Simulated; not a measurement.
Job for the program: R-CCSD(T)/aug-cc-pVTZ on H2O (SMILES O) with ghost functions, monomers drawn apart or pushed together.

Input:
```yaml
crystal:
  periodic: [false, false, false]
  atoms:
    - {symbol: O, position_ang: [0.29613357, -0.40781588, -0.45556961]}
    - {symbol: H, position_ang: [0.14804266, -0.30083152, 0.49153528]}
    - {symbol: H, position_ang: [0.36417934, 0.48595779, -0.80543527]}
basis:
  gaussian:
    orbitals: aug-cc-pVTZ
    ghost_atoms:
      - {symbol: C, position_ang: [-0.12782232, -0.03423869, 3.72282605]}
      - {symbol: O, position_ang: [-0.17786342, -0.03306996, 4.84474132]}
magnetization: {spin_polarized: false}
correlation: {method: ccsd_t, electrons: outside_noble_gas}
scf: {lower_state_search: off}
```

Program output:

```
WARN dft: RAYON_NUM_THREADS=2 ignored (pool sized by the plan → 2); use --threads N
Functional definition: HF
these checks for a lower state are left out or cut short: stability, starts, cluster_reference, orbital_swaps, neighbouring_geometries, increment
integrals: 0.62 GiB planned
1105 factors; integrals over basis functions are off by at most 1.4e-3 eV
mean field: 0.33 GiB planned
mean field evaluation 1: about -2067.8274 eV, gradient 3.4e1 eV
mean field evaluation 2: about -2067.8273 eV, gradient 3.4e1 eV
mean field evaluation 4: about -2069.6951 eV, gradient 1.4e0 eV
mean field evaluation 8: about -2069.7027 eV, gradient 4.4e-5 eV
mean field -2069.70269936 eV, -76.0601713068 hartree, gradient 2.5e-6 eV, S^2 0.000000; 0 other end points of the search recorded, 0 dependent functions left out
1 core orbitals not correlated
reference -2069.70269936 eV, -76.0601713068 hartree; 4, 4 occupied and 179, 179 virtual orbitals, 1105 factors
second order -7.31559005 eV of doubles, -0.00000000 eV of singles
coupled cluster: 1.81 GiB planned
cycle   1  -7.27364580 eV  change    4.2e-2 eV  update   4.8e-2
cycle   2  -7.41181185 eV  change   -1.4e-1 eV  update   1.3e-2
cycle   3  -7.44647590 eV  change   -3.5e-2 eV  update   6.2e-3
cycle   4  -7.44227484 eV  change    4.2e-3 eV  update   1.2e-3
cycle   5  -7.44213785 eV  change    1.4e-4 eV  update   4.8e-4
cycle   6  -7.44224535 eV  change   -1.1e-4 eV  update   1.2e-4
cycle   7  -7.44218889 eV  change    5.6e-5 eV  update   4.4e-5
cycle   8  -7.44217658 eV  change    1.2e-5 eV  update   1.3e-5
cycle   9  -7.44217611 eV  change    4.7e-7 eV  update   4.9e-6
perturbative correction -0.23638887 eV, -0.0086871308 hartree
Total energy: -2077.38126435 eV, -76.3423533651 hartree
Checks for a lower state left out: stability, starts, cluster_reference, orbital_swaps, neighbouring_geometries, increment
```

The calculation finished and met its thresholds.

Cost: roughly 21 core-seconds.
